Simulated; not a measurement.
Job for the program: R-r2SCAN/def2-TZVPPD on CH4 (SMILES C). Files ending in .json are basis or fitting sets from the Basis Set Exchange.

Input:
```yaml
crystal:
  periodic: [false, false, false]
  atoms:
    - {symbol: C, position_ang: [-0.03104439, 0.42615089, 0.17979373]}
    - {symbol: H, position_ang: [0.13438928, 0.25247475, -0.88241695]}
    - {symbol: H, position_ang: [0.51385174, 1.31955557, 0.48448781]}
    - {symbol: H, position_ang: [-1.09710096, 0.56818331, 0.35652105]}
    - {symbol: H, position_ang: [0.32406797, -0.43201632, 0.74772377]}
basis:
  gaussian:
    orbitals: def2-TZVPPD.json
hamiltonian:
  xc: {name: r2SCAN}
scf: {lower_state_search: off}
```

Q: Give the final energy of this run.

A: -40.5009 hartree.
